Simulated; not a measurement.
in.yaml

```yaml
crystal:
  periodic: [false, false, false]
  atoms:
    - {symbol: Al, position_ang: [0.000000, -0.028646, -0.118619]}
    - {symbol: H, position_ang: [0.000001, -0.413439, 1.922431]}
    - {symbol: H, position_ang: [-0.000001, 1.237561, 1.922431]}
    - {symbol: H, position_ang: [-0.000002, 1.508289, -0.334770]}
    - {symbol: H, position_ang: [0.000002, -1.565581, -0.334771]}
basis:
  gaussian: {orbitals: cc-pVTZ-DK}
total_charge: 1
magnetization: {spin_polarized: false}
correlation: {method: ccsd_t, electrons: valence}
output: {forces: true}
```

```sh
$ dft run in.yaml --threads 1 --pin off --events-out ev --progress --plain --max-ram 2393MiB
```

The program prints:

```
513 factors; integrals over basis functions are off by at most 1.9e-3 eV
mean field evaluation 1: about -6645.3185 eV, gradient 8.4e0 eV
mean field evaluation 2: about -6645.3200 eV, gradient 8.4e0 eV
mean field evaluation 4: about -6645.7812 eV, gradient 2.9e-1 eV
mean field evaluation 8: about -6645.7819 eV, gradient 1.1e-3 eV
mean field evaluation 16: about -6645.7819 eV, gradient 3.6e-6 eV
mean field -6645.78186844 eV, -244.2279789925 hartree, gradient 3.6e-6 eV, S^2 0.000000; 0 other end points of the search recorded, 0 dependent functions left out; unrestricted orbitals would lower it
5 core orbitals not correlated: weight in the atoms' cores, before any rotation towards them, 1.000 or more for the frozen orbitals, at most 0.000 for the correlated occupied ones
reference -6645.78186844 eV, -244.2279789925 hartree; 3, 3 occupied and 82, 82 virtual orbitals, 513 factors
second order -2.92812543 eV of doubles, -0.00000000 eV of singles
cycle   1  -3.48631921 eV  change   -5.6e-1 eV  update   8.1e-2
cycle   2  -3.87156516 eV  change   -3.9e-1 eV  update   4.2e-2
cycle   3  -3.89812863 eV  change   -2.7e-2 eV  update   1.4e-2
cycle   4  -3.90064114 eV  change   -2.5e-3 eV  update   6.1e-3
cycle   5  -3.90409287 eV  change   -3.5e-3 eV  update   1.8e-3
cycle   6  -3.90379786 eV  change    3.0e-4 eV  update   7.5e-4
cycle   7  -3.90353643 eV  change    2.6e-4 eV  update   2.6e-4
cycle   8  -3.90375283 eV  change   -2.2e-4 eV  update   1.0e-4
cycle   9  -3.90377413 eV  change   -2.1e-5 eV  update   4.0e-5
cycle  10  -3.90373173 eV  change    4.2e-5 eV  update   1.4e-5
cycle  11  -3.90373693 eV  change   -5.2e-6 eV  update   5.5e-6
cycle  12  -3.90373914 eV  change   -2.2e-6 eV  update   2.3e-6
perturbative correction -0.06668327 eV, -0.0024505651 hartree
the calculation of the forces begins
Total energy: -6649.75229086 eV, -244.3738893250 hartree
Relativity: scalar
Atom 0 at     0.000000    -0.028646    -0.118619 Å, force    -0.000000     0.468086     0.536493 eV/Å
Atom 1 at     0.000001    -0.413439     1.922431 Å, force    -0.000003     2.723906    -0.020087 eV/Å
Atom 2 at    -0.000001     1.237561     1.922431 Å, force     0.000004    -3.120716    -0.220200 eV/Å
Atom 3 at    -0.000002     1.508289    -0.334770 Å, force    -0.000000    -0.014443    -0.318381 eV/Å
Atom 4 at     0.000002    -1.565581    -0.334771 Å, force     0.000000    -0.056834     0.022175 eV/Å
Dipole moment:    -0.000000     0.082397     0.294156 e Å
```

Forces (eV/Å):
```
Al   0.000  0.468  0.536
H    0.000  2.724 -0.020
H    0.000 -3.121 -0.220
H    0.000 -0.014 -0.318
H    0.000 -0.057  0.022
```

Ran on 1 thread of Arm Neoverse V1, shared host: 6 s wall, 0.32 GiB peak host memory.
